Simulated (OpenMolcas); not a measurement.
# LiO (lithium oxide) at 3 levels

We compute a comparison of 3 runs (UB3LYP/STO-3G, UM06-2X/STO-3G, UPBE0/STO-3G) of LiO (lithium oxide). 

The calculation is run with OpenMolcas 26.06.

1 further run of the same task is left out (set aside as unsound or not needed).

## (1) The molecule

LiO has 2 atoms, charge 0, and is taken as a doublet. As SMILES, `[Li][O]`. The Li1–O2 distance was set to 2.740 Å, away from the relaxed value.

Bond lengths: Li1–O2 2.740 Å.

## (2) A single-point energy at UB3LYP/STO-3G (run 1)

The input, job.input:

```
&GATEWAY
  BasLib=$CurrDir
  Coord
  2
  angstrom
  Li       0.000000       0.000000      -1.174400
  O        0.000000       0.000000       1.565800
  Basis=STO-3G
  Group=NoSym

&SEWARD
  GridInput
  Grid=UltraFine
  End of Grid

&SCF
  UHF
  Spin=2
  KSDFT=B3LYP
  Thresholds=1e-10 1e-07 1e-07 1e-05
  PrOrbitals=1 1
```

The basis set STO-3G is read from a file made from the Basis Set Exchange's data (not shown).

Launch:

```
$ export MOLCAS_MEM=1860
$ pymolcas job.input > job.log
```

Output:

```text
--- Start Module: gateway ---
[...]
--- Stop Module: gateway /rc=_RC_ALL_IS_WELL_ ---
--- Start Module: seward ---
[...]
      Basis functions           10
--- Stop Module: seward /rc=_RC_ALL_IS_WELL_ ---
--- Start Module: scf ---
[...]
       Convergence after  17 Iterations
[...]
::    Total KS-DFT energy                             -81.4355129997
[...]
      Total spin, S                                     0.7908409650
[...]
      Total electronic charge=   11.000000
      Total            charge=   -0.000000
[...]
      Dipole Moment (debye):
      Origin of the operator (angstrom)=    0.0000    0.0000    0.7303
                   X= -1.7751E-15               Y=  1.7223E-15               Z= -1.5092E+00           Total=  1.5092E+00
      Quadrupole Moment (debye*angstrom):
[...]
--- Stop Module: scf /rc=_RC_ALL_IS_WELL_ ---
[...]
```

Run time: 4.5 s. Hardware: 1 thread of Arm Neoverse V1, shared host; peak memory 0.37 GiB.

## (3) A single-point energy at UM06-2X/STO-3G (run 2)

Changes to job.input since step 2:

```diff
@@ -1 +1,4 @@
+* LiO Kohn-Sham DFT
+>>> EXPORT MOLCAS_PRINT=2
+
 &GATEWAY
@@ -18,3 +21,3 @@
   Spin=2
-  KSDFT=B3LYP
+  KSDFT=M062X
   Thresholds=1e-10 1e-07 1e-07 1e-05
```

The basis set STO-3G is read from a file made from the Basis Set Exchange's data (not shown).

Launch:

```
$ export MOLCAS_MEM=1860
$ pymolcas job.input > job.log
```

Output:

```text
--- Start Module: gateway ---
[...]
--- Stop Module: gateway /rc=_RC_ALL_IS_WELL_ ---
--- Start Module: seward ---
[...]
      Basis functions           10
--- Stop Module: seward /rc=_RC_ALL_IS_WELL_ ---
--- Start Module: scf ---
[...]
       Convergence after  20 Iterations
[...]
::    Total KS-DFT energy                             -81.4302298981
[...]
      Total spin, S                                     0.8421200017
[...]
      Total electronic charge=   11.000000
      Total            charge=   -0.000000
[...]
      Dipole Moment (debye):
      Origin of the operator (angstrom)=    0.0000    0.0000    0.7303
                   X= -1.9160E-14               Y=  1.6055E-14               Z= -6.3297E-01           Total=  6.3297E-01
      Quadrupole Moment (debye*angstrom):
[...]
--- Stop Module: scf /rc=_RC_ALL_IS_WELL_ ---
[...]
```

Run time: 5.7 s. Hardware: 1 thread of Arm Neoverse V1, shared host; peak memory 0.37 GiB.

## (4) A single-point energy at UPBE0/STO-3G (run 3)

The input, job.input:

```
* LiO Kohn-Sham DFT
>>> EXPORT MOLCAS_PRINT=2

&GATEWAY
 BASLIB
 $CurrDir
 COORD
 2
 angstrom
 Li       0.000000       0.000000      -1.174400
 O        0.000000       0.000000       1.565800
 BASIS
 STO-3G
 GROUP
 NoSym

&SEWARD
 GRIDINPUT
 Grid=UltraFine
 End of Grid

&SCF
 UHF
 SPIN
 2
 KSDFT
 PBE0
 THRESHOLDS
 1e-10 1e-07 1e-07 1e-05
 PRORBITALS
 1 1
```

The basis set STO-3G is read from a file made from the Basis Set Exchange's data (not shown).

Launch:

```
$ export MOLCAS_MEM=1860
$ pymolcas job.input > job.log
```

Output:

```text
--- Start Module: gateway ---
[...]
--- Stop Module: gateway /rc=_RC_ALL_IS_WELL_ ---
--- Start Module: seward ---
[...]
      Basis functions           10
--- Stop Module: seward /rc=_RC_ALL_IS_WELL_ ---
--- Start Module: scf ---
[...]
       Convergence after  19 Iterations
[...]
::    Total KS-DFT energy                             -81.3470704752
[...]
      Total spin, S                                     0.8189363845
[...]
      Total electronic charge=   11.000000
      Total            charge=   -0.000000
[...]
      Dipole Moment (debye):
      Origin of the operator (angstrom)=    0.0000    0.0000    0.7303
                   X= -1.8977E-15               Y=  2.2070E-15               Z= -1.1452E+00           Total=  1.1452E+00
      Quadrupole Moment (debye*angstrom):
[...]
--- Stop Module: scf /rc=_RC_ALL_IS_WELL_ ---
[...]
```

It took 4.5 s on 1 thread of Arm Neoverse V1, shared host; peak memory 0.37 GiB.

## (5) All runs side by side

```
run           level  energy (Eh)  dipole moment (D)  HOMO energy (eV)  LUMO energy (eV)  wall time
  1   UB3LYP/STO-3G   -81.435513               1.51             -3.03             -0.62      4.5 s
  2  UM06-2X/STO-3G   -81.430230               0.63             -3.71             -3.29      5.7 s
  3    UPBE0/STO-3G   -81.347070               1.15             -3.15             -0.30      4.5 s
```

## (6) What came out

```
                                 quantity         value
                      run 3: total energy  -81.34707 Eh
                     run 3: dipole moment        1.15 D
run 3: HOMO energy (highest over α and β)      -3.15 eV
 run 3: LUMO energy (lowest over α and β)      -0.30 eV
                              run 3: ⟨S²⟩         1.490
```

In words: The dipole moment (its size) runs from 0.63 D (UM06-2X/STO-3G) to 1.51 D (UB3LYP/STO-3G). Totals of different functionals can't be ranked against each other. In runs 1, 2, 3 the basis is minimal, so the values are rough. Spin contamination of the reference: run 2 ⟨S²⟩ = 1.55, run 3 ⟨S²⟩ = 1.49, run 1 ⟨S²⟩ = 1.42. Where it is this large, the reference is a mixture of spin states, and values that rest on it are in doubt. All runs together took 15 s, the longest 5.7 s.
